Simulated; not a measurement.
## Volume per atom (Å³) in related cells

A. Y (hcp, P6₃/mmc)
B. La (P6₃/mmc)
C. Lu (hcp, P6₃/mmc)

Computed with an electronic-structure code (plane waves, PAW), the program's default PAW set. Each column's cells are at rest at that level. The structures are the rest points that the relaxations reached, not proven lowest.

```tsv
cell	PBE	r2SCAN (own geometry)
A	32.92	33.57
B	37.26	37.40
C	29.19	29.09
```

With PBE the value is lowest for C and highest for B. With r2SCAN (own geometry) the value is lowest for C and highest for B.

The program is a code for electronic structure.
